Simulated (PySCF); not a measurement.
Homolysis of single bonds, series C Br-OH. Isolated molecules, 0 K electronic values unless said otherwise. One relaxed conformer stands for each flexible species; it need not be the lowest. Strings in code marks are SMILES.

These are PBE-D3(BJ)/def2-TZVP in PySCF values and carry that method's errors. 

```tsv
species	highest occupied spin orbital (eV)	dipole moment (D)
whole molecule (`BrC(Br)(Br)Br`)	–	0.00
radical fragment (`Br[C](Br)Br`)	-5.17	(withheld)
radical fragment (`[Br]`)	-7.43	0.00
whole molecule (`OC(O)(O)O`)	–	–
radical fragment (`O[C](O)O`)	-3.57	–
radical fragment (`[OH]`)	(withheld)	1.73
```

### Question
Some entries are withheld; supply them.

### Answer

- radical fragment (`Br[C](Br)Br`), dipole moment (D): 0.25
- radical fragment (`[OH]`), highest occupied spin orbital (eV): -7.15
